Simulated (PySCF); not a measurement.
**BH2Cl− (SMILES [BH2-]Cl) at UB2PLYP/STO-3G**

Aim: the energy change on altering one bond length of BH2Cl− at UB2PLYP/STO-3G, from 2 runs. The job is set up through a Python script.

The results are computed with PySCF 2.14.0.

13 further runs of the same task are left out: 13 set aside as unsound or not needed.

**1. Starting point**

BH2Cl− has 4 atoms, charge -1, and is taken as a doublet. SMILES: `[BH2-]Cl`. The shape is that of a GFN2-xTB optimisation.

Bond lengths: B1–Cl2 1.923 Å, B1–H3 1.212 Å, B1–H4 1.212 Å. Angles: Cl2–B1–H3 107.8°, Cl2–B1–H4 107.8°, H3–B1–H4 115.8°.

**2. A single-point energy at UB2PLYP/STO-3G**

The input, start.xyz:

```xyz
4

B     -0.072740    -0.194320    -0.337270
Cl     1.390160     0.062360     0.884750
H     -0.963970    -0.752550     0.264630
H     -0.353460     0.884500    -0.812110
```

The input, run.py:

```python
from pyscf import gto, dft, mp

mol = gto.M(
    atom='start.xyz',
    charge=-1,
    basis='sto-3g',
    verbose=3,
    spin=1,
    max_memory=1860,
)

mf = dft.UKS(mol)
mf.xc = '0.53*HF + 0.47*B88, 0.73*LYP'
mf.grids.level = 5
mf.conv_tol = 1e-10
mf.kernel()
if not mf.converged:
    mf = mf.newton().run(mf.mo_coeff, mf.mo_occ)

pt = mp.MP2(mf, frozen=6).run()
energy = mf.e_tot + 0.27 * pt.e_corr
print('PT2 part  %.8f' % (0.27 * pt.e_corr))
print('E(%s) = %.9f' % ('B2PLYP', energy))
```

Command:

```bash
$ OMP_NUM_THREADS=1 python run.py
```

The log of the run:

```text
WARN: HOMO -0.0160549629462095 >= LUMO -0.0160549629462093

converged SCF energy = -480.575322336815  <S^2> = 0.75226114  2S+1 = 2.0022599
E(UMP2) = -480.61618626785  E_corr = -0.0408639310344205
E(SCS-UMP2) = -480.622411510766  E_corr = -0.0470891739503378
PT2 part  -0.01103326
E(B2PLYP) = -480.586355598
```

It took 3.3 s on 1 thread of Arm Neoverse V2, shared host; peak memory 0.19 GiB.

**3. The distorted shape**

The input, mol.xyz:

```xyz
4
BClH2
B     -1.828235    -0.502339    -1.803706
Cl     1.390160     0.062360     0.884750
H     -2.719465    -1.060569    -1.201806
H     -2.108955     0.576481    -2.278546
```

The input, calc.py:

```python
from pyscf import gto, dft, mp

system = gto.M(
    atom='mol.xyz',
    verbose=4,
    spin=1,
    charge=-1,
    basis='sto-3g',
    max_memory=1860,
)

myscf = dft.UKS(system, xc='0.53*HF + 0.47*B88, 0.73*LYP')
myscf.grids.level = 5
myscf.conv_tol = 1e-10
myscf.kernel()
if not myscf.converged:
    myscf = myscf.newton().run(myscf.mo_coeff, myscf.mo_occ)

pt = mp.MP2(myscf, frozen=6).run()
etot = myscf.e_tot + 0.27 * pt.e_corr
print('PT2 part  %.8f' % (0.27 * pt.e_corr))
print('E(%s) = %.9f' % ('B2PLYP', etot))
```

Command:

```bash
$ OMP_NUM_THREADS=1 python calc.py
```

The log of the run:

```text
PySCF version 2.14.0

[INPUT] num. atoms = 4
[INPUT] num. electrons = 25
[INPUT] charge = -1
[INPUT] spin (= nelec alpha-beta = 2S) = 1
[INPUT] symmetry False subgroup None
[INPUT] Mole.unit = angstrom
[INPUT] Symbol           X                Y                Z      unit          X                Y                Z       unit  Magmom
[INPUT]  1 B     -1.828235000000  -0.502339000000  -1.803706000000 AA   -3.454863441344  -0.949283131688  -3.408510349235 Bohr   0.0
[INPUT]  2 Cl     1.390160000000   0.062360000000   0.884750000000 AA    2.627021669325   0.117843321128   1.671935188709 Bohr   0.0
[INPUT]  3 H     -2.719465000000  -1.060569000000  -1.201806000000 AA   -5.139044055340  -2.004184946204  -2.271084194859 Bohr   0.0
[INPUT]  4 H     -2.108955000000   0.576481000000  -2.278546000000 AA   -3.985347359032   1.089391206015  -4.305827902223 Bohr   0.0

nuclear repulsion = 19.0475023370441
number of shells = 10
number of NR pGTOs = 48
number of NR cGTOs = 16
basis = sto-3g
ecp = {}

[... 36 lines left out ...]
WARN: HOMO -0.0545798963816598 >= LUMO -0.0545798963816599
[... 46 lines left out ...]
converged SCF energy = -480.462441064724  <S^2> = 0.75519515  2S+1 = 2.0051884
[... 1 line left out ...]
******** <class 'pyscf.mp.ump2.UMP2'> ********
nocc = (np.int64(7), np.int64(6)), nmo = (10, 10)
frozen orbitals 6
E(UMP2) = -480.494591186541  E_corr = -0.0321501218172793
E(SCS-UMP2) = -480.500458318928  E_corr = -0.0380172542041314
E_corr(same-spin) = -0.000649490742235181
E_corr(oppo-spin) = -0.0315006310750442
PT2 part  -0.00868053
E(B2PLYP) = -480.471121598
```

Run time: 3.6 s. Hardware: 1 thread of Arm Neoverse V2, shared host; peak memory 0.19 GiB.

**4. Summary of results**

Level: UB2PLYP/STO-3G, 6 core orbitals frozen.

| quantity | value |
| --- | --- |
| first shape: total energy | -480.58636 Eh |
| first shape: HOMO energy (SCF part's orbitals) (highest over α and β) | 4.11 eV |
| first shape: LUMO energy (SCF part's orbitals) (lowest over α and β) | 13.81 eV |
| first shape: ⟨S²⟩ | 0.752 |
| distorted shape: total energy | -480.47112 Eh |
| distorted shape: HOMO energy (SCF part's orbitals) (highest over α and β) | 3.91 eV |
| distorted shape: LUMO energy (SCF part's orbitals) (lowest over α and β) | 6.63 eV |
| distorted shape: ⟨S²⟩ | 0.755 |
| energy change with the B1–Cl2 bond stretched from 1.923 to 4.231 Å | 3.136 eV |

In words: With the B1–Cl2 bond stretched from 1.923 to 4.231 Å the energy rises by 3.14 eV (72 kcal/mol). The first shape isn't relaxed at this level, so the change isn't measured from a minimum. The minimal basis adds a large error of its own. The HOMO (first shape) lies at positive energy, 4.11 eV; only total energies tell whether the electron is bound. Mulliken charges (distorted shape) run from -0.98 on Cl2 to +0.15 on B1. The HOMO (distorted shape) lies at positive energy, 3.91 eV; only total energies tell whether the electron is bound.
